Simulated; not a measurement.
Job for the program: R-wB97X-V/def2-TZVPPD on CH3Cl (SMILES CCl). Files ending in .json are basis or fitting sets from the Basis Set Exchange.

Input:
```yaml
crystal:
  periodic: [false, false, false]
  atoms:
    - {symbol: C, position_ang: [-0.82966691, -0.69751238, 3.30188723]}
    - {symbol: Cl, position_ang: [0.96058934, -0.62964013, 3.14063469]}
    - {symbol: H, position_ang: [-1.26099158, -0.46245374, 2.33320115]}
    - {symbol: H, position_ang: [-1.10146918, -1.70088001, 3.61463288]}
    - {symbol: H, position_ang: [-1.12786410, 0.03192218, 4.04850882]}
basis:
  gaussian:
    orbitals: def2-TZVPPD.json
hamiltonian:
  xc: {name: wB97X-V}
scf: {lower_state_search: off}
```

The head of its log:

```
WARN dft: RAYON_NUM_THREADS=1 ignored (pool sized by the plan → 1); use --threads N
Functional definition: wB97X-V
these checks for a lower state are left out or cut short: stability, starts, cluster_reference, orbital_swaps, neighbouring_geometries, increment
integrals: 0.06 GiB planned
678 factors; their error is unknown
integrals: 0.09 GiB planned
182 factors; integrals over basis functions are off by at most 2.9e-5 eV
mean field: 0.55 GiB planned
mean field evaluation 1: about -13606.4849 eV, gradient 1.9e1 eV
mean field evaluation 2: about -13606.9915 eV, gradient 1.1e1 eV
```

Question: What total energy does the run end on?

Answer: -500.0585 hartree.
